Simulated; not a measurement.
Born–Oppenheimer molecular dynamics of BH7NP (10 atoms, charge 0, multiplicity 1). It starts at the highest image of a converged band. Of that band: Neighbouring images differ by up to 1.7 eV, so the band resolves the path poorly. A vibrational analysis at the climbing image gives one clearly imaginary mode, 1339i cm⁻¹: a first-order saddle point.

All numbers below come from RKS B3LYP/def2-SVP.

| Property | Result |
| --- | --- |
| ensemble | NVE (velocity Verlet) |
| time step | 0.5 fs |
| steps asked | 200 |
| starting velocities drawn for | 100 K |
| seed | 10291 |

First frame:

```xyz
10
Properties=species:S:1:pos:R:3
B 0.062 0.172 0.407
N -0.122 -0.200 1.899
H -0.898 -0.801 2.158
H 0.705 -0.355 2.467
H 1.207 0.232 0.025
H -0.783 -0.268 -0.336
P -0.452 2.332 0.273
H -1.723 2.567 0.884
H 0.301 3.058 1.248
H -0.388 1.122 1.501
```

Q: What does the run give?

A: The run went to its last step.

```json
{"steps done": "200", "time covered": "100 fs", "mean temperature over the second half": "1760 K", "spread of the potential energy over the second half": "4.0 meV per atom", "mean potential energy of the second half above the start": "-171.7 meV per atom"}
```

The conserved energy stayed within 0.096 meV per atom of its start (net change 0.042 meV per atom), so the integration is sound. The kinetic energy rose, since the run started high on the potential surface and went downhill. It ends in pieces (BH4N + H3P), so much of that is their flight and rotation, not heat. A run of 0.1 ps of so small a system gives no equilibrium averages. The orbitals stay closed-shell, which can raise the energy where a bond breaks towards radicals; this wasn't checked here.

Q: What happens to the structure?

A: Between its relaxed ends the band would form B1–P7, N2–H10 and break P7–H10. These pairs go: B1–P7 2.23 → 5.45 Å, N2–H10 1.41 → 7.14 Å, P7–H10 1.73 → 1.55 Å. In the last frame they stand as before the step (other bonds may differ from the relaxed reactants and products). It ends as BH4N + H3P. Pairs count as bonded within 1.25 times the sum of covalent radii (0.12 Å more for H–H). This is one draw of velocities; another would differ in detail.

Q: How do temperature and energy run in time?

A: 
```
time (fs)  T (K)  potential energy less start (eV)  conserved less start (meV/atom)
        0    100                             0.000                             0.00
        3     57                             0.045                             0.06
        6     61                             0.041                             0.02
        9     35                             0.068                             0.05
       12     74                             0.028                             0.03
       15    124                            -0.024                             0.06
       18    256                            -0.161                            -0.01
       21    284                            -0.190                             0.04
       24    468                            -0.381                            -0.02
       27    634                            -0.553                             0.00
       30    804                            -0.728                             0.05
       33   1121                            -1.056                            -0.07
       36   1265                            -1.204                             0.04
       39   1481                            -1.428                            -0.06
       42   1481                            -1.428                             0.06
       45   1662                            -1.616                            -0.04
       48   1691                            -1.645                             0.02
       51   1752                            -1.708                            -0.02
       54   1735                            -1.691                             0.01
       57   1697                            -1.652                             0.04
       60   1791                            -1.749                            -0.02
       63   1765                            -1.722                             0.04
       66   1772                            -1.729                            -0.02
       69   1714                            -1.669                             0.02
       72   1718                            -1.672                             0.03
       75   1813                            -1.772                            -0.05
       78   1745                            -1.700                             0.07
       81   1804                            -1.763                            -0.04
       84   1736                            -1.692                             0.03
       87   1735                            -1.691                             0.03
       90   1809                            -1.767                            -0.04
       93   1791                            -1.748                             0.05
       96   1825                            -1.784                            -0.03
       99   1711                            -1.665                             0.04
```

The run took 9 min on 1 thread of Arm Neoverse V1 (shared host), peak memory 0.17 GiB.
